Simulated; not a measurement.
in.yaml

```yaml
crystal:
  periodic: [false, false, false]
  atoms:
    - {symbol: Ge, position_ang: [0.002272, 0.001981, 0.257022]}
    - {symbol: C, position_ang: [-0.019733, -0.014163, -1.731860]}
    - {symbol: H, position_ang: [1.553486, 0.045190, 0.541750]}
    - {symbol: H, position_ang: [-0.719893, 1.242371, 0.811847]}
    - {symbol: H, position_ang: [-0.762207, -1.261561, 0.760357]}
basis:
  gaussian: {orbitals: cc-pVDZ}
magnetization: {spin_polarized: true, initial_magnetization: 1}
hamiltonian: {xc: hf, pseudopotentials: {relativity: none}}
accuracy: high
output: {orbitals: {seedname: orbitals}}
```

```sh
$ dft run in.yaml --threads 1 --pin off --events-out ev --progress --plain --max-ram 2393MiB
```

The program prints:

```
1251 factors; integrals over basis functions are off by at most 4.4e-9 eV
mean field evaluation 1: about -57544.3687 eV, gradient 9.0e0 eV
mean field evaluation 2: about -57544.3776 eV, gradient 9.0e0 eV
mean field evaluation 4: about -57545.5329 eV, gradient 7.4e-1 eV
mean field evaluation 8: about -57545.5438 eV, gradient 5.4e-2 eV
mean field evaluation 16: about -57545.8279 eV, gradient 2.4e-1 eV
mean field evaluation 32: about -57545.8031 eV, gradient 9.4e-2 eV
mean field evaluation 64: about -57545.8064 eV, gradient 5.3e-2 eV
mean field evaluation 96: about -57545.3125 eV, gradient 1.6e0 eV
mean field evaluation 128: about -57545.4491 eV, gradient 1.9e0 eV
mean field evaluation 160: about -57544.7009 eV, gradient 4.1e0 eV
mean field evaluation 192: about -57545.5436 eV, gradient 1.0e-1 eV
mean field -57545.82911145 eV, -2114.7702138819 hartree, gradient 1.0e-7 eV, S^2 1.367593; 4 other end points of the search recorded, 0 dependent functions left out
reference -57545.82911145 eV, -2114.7702138819 hartree; 21, 20 occupied and 35, 36 virtual orbitals, 1251 factors
Total energy: -57545.82911145 eV, -2114.7702138819 hartree
```

Ran on 1 thread of Intel Xeon 6975P-C, shared host: 3.8 s wall, 0.17 GiB peak host memory.
